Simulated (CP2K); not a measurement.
# Two attempts at CH6AlB (SMILES [BH2][AlH][CH3])

Aim: the energy of CH6AlB at GFN1-xTB.

Program for the calculation: CP2K 2026.2.

1 further run of the same task is left out (set aside as unsound or not needed).

## Step 1: The system as given

The species is CH6AlB (9 atoms), meant as a singlet with charge 0. SMILES: `[BH2][AlH][CH3]`. The shape comes from GFN2-xTB, which is rough for such elements, and wasn't checked as a minimum.

Bond lengths: B1–Al2 2.090 Å, Al2–C3 1.993 Å, B1–H4 1.181 Å, B1–H5 1.179 Å, Al2–H6 1.571 Å, C3–H7 1.098 Å, C3–H8 1.098 Å, C3–H9 1.099 Å. Some angles: B1–Al2–C3 129.4°, B1–Al2–H6 118.2°, C3–Al2–H6 112.4°, Al2–B1–H4 122.6°, Al2–B1–H5 123.8°, Al2–C3–H7 114.5°, Al2–C3–H8 113.3°, Al2–C3–H9 110.5°, H4–B1–H5 113.6°, H7–C3–H8 105.9°.

## Step 2: Try one

The input, qs.inp:

```
&GLOBAL
   PROJECT_NAME qs
   RUN_TYPE ENERGY
   PRINT_LEVEL MEDIUM
&END GLOBAL

&FORCE_EVAL
   METHOD QS
   &DFT
      CHARGE -2
      &QS
         METHOD XTB
         EPS_DEFAULT 1.0E-10
         &XTB
            GFN_TYPE 1
            CHECK_ATOMIC_CHARGES F
         &END XTB
      &END QS
      # isolated system
      &POISSON
         PERIODIC NONE
         POISSON_SOLVER ANALYTIC
      &END POISSON
      # self-consistent field
      &SCF
         SCF_GUESS ATOMIC
         EPS_SCF 1.0E-06
         MAX_SCF 76
         ADDED_MOS 8
         &DIAGONALIZATION
            ALGORITHM STANDARD
         &END DIAGONALIZATION
         &MIXING
            METHOD DIRECT_P_MIXING
            ALPHA 0.4
         &END MIXING
         &SMEAR ON
            METHOD FERMI_DIRAC
            ELECTRONIC_TEMPERATURE [K] 300
         &END SMEAR
      &END SCF
      &PRINT
         &MOMENTS
            PERIODIC F
            REFERENCE COM
            MAX_MOMENT 1
         &END MOMENTS
         &MO ON
            ENERGIES T
            OCCUPATION_NUMBERS T
            NDIGITS 6
            &EACH
               QS_SCF 0
            &END EACH
            ADD_LAST NUMERIC
         &END MO
         &HIRSHFELD OFF
         &END HIRSHFELD
      &END PRINT
   &END DFT
   &SUBSYS
      &CELL
         ABC 11.2 12 12.2
         PERIODIC NONE
      &END CELL
      &COORD
         UNIT bohr
         B     -1.9700962     1.8871939    -2.8539967
         Al     0.3249951     1.1440780     0.2740670
         C      1.2106530    -2.1554216     1.8595094
         H     -3.0317254     0.2759000    -3.9745854
         H     -2.3504414     3.9311028    -3.6563366
         H      1.5702301     3.4432133     1.6781146
         H     -0.2130855    -3.6440156     1.6034326
         H      2.9950458    -2.9499948     1.1619170
         H      1.4644244    -1.9320560     3.9078780
      &END COORD
      &TOPOLOGY
         &CENTER_COORDINATES
         &END CENTER_COORDINATES
      &END TOPOLOGY
   &END SUBSYS
&END FORCE_EVAL
```

The run is started by

```console
OMP_NUM_THREADS=1 cp2k.psmp qs.inp > qs.out
```

Output:

```text
CP2K| version string:                                       CP2K version 2026.2
[...]
 GLOBAL| Method name                                                        CP2K
[...]
 GLOBAL| Run type                                                         ENERGY
[...]
                             - Atoms:                                          9
[...]
                             - Spherical basis functions:                     29
[...]
 Number of electrons:                                                         18
[...]
     1 P_Mix/Diag. 0.40E+00    0.0     0.38894551        -8.1257008701 -8.13E+00
[...]
    17 DIIS/Diag.  0.27E-05    0.0     0.00000084       -14.3817215944 -5.27E-10
  *** SCF run converged in    17 steps ***
[...]
  Fermi energy:                                                -0.04635401707164
[...]
 TB_DIPOLE| Moment [Debye]         14.41298615      -9.59320325      20.39896228
 TB_DIPOLE| Derivative [a.u.]       0.00000000       0.00000000       0.00000000
[...]
 ENERGY| Total FORCE_EVAL ( QS ) energy [hartree]            -14.381721594400808
[...]
```

It took 0.95 s on 1 thread of Intel Xeon 6975P-C (Granite Rapids), shared host; peak memory 0.19 GiB.

## Step 3: What went wrong

It ran to the end. The result can't be trusted all the same.

What is wrong: the charge typed isn't that of the species meant. To mend it: charge 0 in place of -2.

## Step 4: Second attempt

The input, molecule.inp:

```
&GLOBAL
   PROJECT_NAME molecule
   RUN_TYPE ENERGY
   PRINT_LEVEL MEDIUM
&END GLOBAL

&FORCE_EVAL
   METHOD QUICKSTEP
   &DFT
      CHARGE 0
      MULTIPLICITY 1
      &QS
         METHOD XTB
         EPS_DEFAULT 1.0E-10
         &XTB
            GFN_TYPE 1
            CHECK_ATOMIC_CHARGES F
         &END XTB
      &END QS
      &POISSON
         PERIODIC NONE
         POISSON_SOLVER ANALYTIC
      &END POISSON
      &SCF
         SCF_GUESS ATOMIC
         EPS_SCF 1.0E-06
         MAX_SCF 80
         ADDED_MOS 8
         &DIAGONALIZATION
            ALGORITHM STANDARD
         &END DIAGONALIZATION
         &MIXING
            METHOD DIRECT_P_MIXING
            ALPHA 0.4
         &END MIXING
         &SMEAR ON
            METHOD FERMI_DIRAC
            ELECTRONIC_TEMPERATURE [K] 300
         &END SMEAR
      &END SCF
      ! extra output
      &PRINT
         &MOMENTS
            PERIODIC F
            REFERENCE COM
            MAX_MOMENT 1
         &END MOMENTS
         &MO ON
            ENERGIES T
            OCCUPATION_NUMBERS T
            NDIGITS 6
            &EACH
               QS_SCF 0
            &END EACH
            ADD_LAST NUMERIC
         &END MO
         &HIRSHFELD OFF
         &END HIRSHFELD
      &END PRINT
   &END DFT
   ! structure
   &SUBSYS
      &CELL
         ABC [angstrom] 11.2 12 12.2
         PERIODIC NONE
      &END CELL
      &COORD
         UNIT bohr
         B     -1.9700962     1.8871939    -2.8539967
         Al     0.3249951     1.1440780     0.2740670
         C      1.2106530    -2.1554216     1.8595094
         H     -3.0317254     0.2759000    -3.9745854
         H     -2.3504414     3.9311028    -3.6563366
         H      1.5702301     3.4432133     1.6781146
         H     -0.2130855    -3.6440156     1.6034326
         H      2.9950458    -2.9499948     1.1619170
         H      1.4644244    -1.9320560     3.9078780
      &END COORD
      &TOPOLOGY
         &CENTER_COORDINATES
         &END CENTER_COORDINATES
      &END TOPOLOGY
   &END SUBSYS
&END FORCE_EVAL
```

The run is started by

```console
OMP_NUM_THREADS=1 cp2k.psmp -i molecule.inp > molecule.out 2>&1
```

Output:

```text
CP2K| version string:                                       CP2K version 2026.2
[...]
 GLOBAL| Method name                                                        CP2K
[...]
 GLOBAL| Run type                                                         ENERGY
[...]
                             - Atoms:                                          9
[...]
                             - Spherical basis functions:                     29
[...]
 Number of electrons:                                                         16
[...]
     1 P_Mix/Diag. 0.40E+00    0.0     0.23870207        -7.9276318487 -7.93E+00
[...]
    10 DIIS/Diag.  0.10E-06    0.0     0.00000018        -7.9408983892 -3.10E-12
  *** SCF run converged in    10 steps ***
[...]
  Fermi energy:                                                -0.35435970718933
[...]
 TB_DIPOLE| Moment [Debye]         -0.58864859      -0.30842567      -0.78645189
 TB_DIPOLE| Derivative [a.u.]       0.00000000       0.00000000       0.00000000
[...]
 ENERGY| Total FORCE_EVAL ( QS ) energy [hartree]             -7.940898389198774
[...]
```

Wall time 0.91 s (1 thread of Intel Xeon 6975P-C (Granite Rapids), shared host); peak memory 0.19 GiB.

## Step 5: Summary of results

At GFN1-xTB:

| quantity | value |
| --- | --- |
| total energy | -7.94090 Eh |
| dipole moment (from atomic charges alone) | 1.03 D |
| HOMO energy | -10.81 eV |
| LUMO energy | -8.75 eV |
| HOMO–LUMO gap | 2.06 eV |
| dispersion energy | -5.06 kJ/mol |

In words: The dipole comes from point charges on the atoms alone, without atomic dipoles, so it is partial.
